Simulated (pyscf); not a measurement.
H₂ (SMILES [H][H]) + H• (SMILES [H]) + :C=CH₂ (SMILES [C]=C) [singlet] -> H₂ (SMILES [H][H]) + •HC=CH₂ (SMILES [CH]=C) (three-body hydrogen transfer: the carbene carbon takes one H of H₂ while the H atom takes the other; doublet surface; H–H broken, H–H, C–H formed). Structures and frequencies: ωB97X-D3(BJ)/def2-SVP in PySCF. Energies in eV from the separated reactants.

```csv
level,barrier,reaction energy
ωB97X-D3(BJ)/def2-TZVP,0.23,-3.68
PBE/def2-TZVP,-0.10,-3.83
r²SCAN/def2-TZVP,-0.13,-4.01
B3LYP-D3(BJ)/def2-TZVP,0.01,-3.80
M06-2X/def2-TZVP,0.28,-3.73
ωB97M-D3(BJ)/def2-TZVP,0.23,-3.59
```

At PBE, r²SCAN this geometry lies under the reactants; that is no barrier but a single point on another level's saddle, and such a level's own saddle was not sought. This saddle turned up in a search for another step; its sides and bond changes are read from the two ends of the descent. :C=CH₂ [singlet] lies 1.80 eV over its isomer HC≡CH (electronic energy, ωB97M-D3(BJ)/def2-TZVP). This is the saddle that the search found; another between the same sides may lie lower.
